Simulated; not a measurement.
Input file:

```yaml
crystal:
  periodic: [false, false, false]
  atoms:
    - {symbol: N, position_ang: [0.000000, 0.000000, 0.095337]}
    - {symbol: C, position_ang: [0.000000, 0.000000, -1.903501]}
    - {symbol: H, position_ang: [0.000000, 0.000000, 1.808164]}
basis:
  gaussian: {orbitals: STO-3G}
magnetization: {spin_polarized: true, initial_magnetization: 0}
hamiltonian: {xc: {name: PBE}}
correlation: {method: ccsdtq, electrons: valence}
accuracy: high
scf: {lower_state_search: light}
output: {forces: true}
```

```sh
$ dft run in.yaml --threads 1 --pin off --events-out ev --progress --plain --max-ram 2393MiB
```

Log:

```
167 factors; integrals over basis functions are off by at most 1.5e-8 eV
mean field evaluation 1: about -2478.1446 eV, gradient 4.4e1 eV
mean field evaluation 2: about -2478.0851 eV, gradient 4.4e1 eV
mean field evaluation 4: about -2451.0285 eV, gradient 5.0e1 eV
mean field evaluation 8: about -2494.1731 eV, gradient 1.7e-2 eV
mean field evaluation 16: about -2494.3414 eV, gradient 1.3e0 eV
mean field evaluation 32: about -2494.3623 eV, gradient 1.3e-1 eV
mean field evaluation 64: about -2483.4308 eV, gradient 2.7e1 eV
mean field evaluation 96: about -2494.3946 eV, gradient 5.3e-1 eV
mean field evaluation 128: about -2494.8991 eV, gradient 1.6e0 eV
mean field evaluation 160: about -2492.7183 eV, gradient 4.3e0 eV
...
cycle 103  -5.78338161 eV  change   -1.2e-8 eV  update   6.5e-9
cycle 104  -5.78338160 eV  change    9.1e-9 eV  update   7.1e-9
cycle 105  -5.78338160 eV  change   -1.6e-9 eV  update   4.7e-9
cycle 106  -5.78338161 eV  change   -4.2e-9 eV  update   3.1e-9
cycle 107  -5.78338161 eV  change  -9.6e-10 eV  update   2.7e-9
cycle 108  -5.78338161 eV  change   -1.3e-9 eV  update   1.7e-9
cycle 109  -5.78338161 eV  change   -2.9e-9 eV  update   1.4e-9
cycle 110  -5.78338161 eV  change   4.6e-10 eV  update   1.3e-9
cycle 111  -5.78338161 eV  change  -3.6e-10 eV  update   1.1e-9
cycle 112  -5.78338161 eV  change  -3.2e-10 eV  update  9.9e-10
WARN: these amplitudes may be one of several solutions (largest doubles amplitude 0.40, level shift 0.94 eV)
the calculation of the forces begins
Total energy: -2488.61616439 eV, -91.4549571967 hartree
Atom 0 at     0.000000     0.000000     0.095337 Å, force    -0.000000     0.000000     0.234260 eV/Å
Atom 1 at     0.000000     0.000000    -1.903501 Å, force     0.000000    -0.000000     3.013861 eV/Å
Atom 2 at     0.000000     0.000000     1.808164 Å, force     0.000000     0.000000    -3.248121 eV/Å
Dipole moment:     0.000000    -0.000000     0.210591 e Å
```

Forces (eV/Å):
```
N    0.000  0.000  0.234
C    0.000  0.000  3.014
H    0.000  0.000 -3.248
```

Ran on 1 thread of Arm Neoverse V1, shared host: 1.8 min wall, 0.38 GiB peak host memory.
